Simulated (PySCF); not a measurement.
Symmetry of computed structures. Method: CAM-B3LYP/def2-SVPD in PySCF (dipole) on a GFN2-xTB geometry, gas phase. The symmetry is that of the one conformer found, every atom within 0.08 Å of its image; none is proved a minimum here.

Q: `C=CC(F)(F)F`: symmetry, top, dipole?

A: Cs; near-prolate asymmetric top; symmetry number 1; 2 operations, which sort the 9 atoms into 8 sets; dipole 2.67 D, in the ab plane, which is the mirror; A, B, C = 5479, 2940, 2867 MHz.

Q: Point group, rotor type and polarity of `[Cl:1][CH2:2][CH:3]=[C:4]1[CH2:5][CH2:6]1` with Cl1–C2–C3–C4 -109°?

A: C1; near-prolate asymmetric top; symmetry number 1; this conformer is chiral (no improper operation); dipole 2.52 D.

Q: `[CH3:1][NH:2][C:3]([CH3:4])=[O:5]` with C1–N2–C3–C4 180°, H–C1–N2–C3 0° (nearest H), H–C4–C3–N2 59° (nearest H): symmetry, top, dipole?

A: Cs; asymmetric top; symmetry number 1; 2 operations, which sort the 12 atoms into 10 sets; dipole 3.97 D, in the ab plane, which is the mirror; heavy atoms equivalent by symmetry: none.

Cost: 3 timed runs behind this (TDDFT CAM-B3LYP/def2-SVPD; inputs of 9 to 13 atoms) took 15 to 28 s of wall time each, on one thread of Arm Neoverse V1 (where recorded). Some hosts were shared with other jobs.
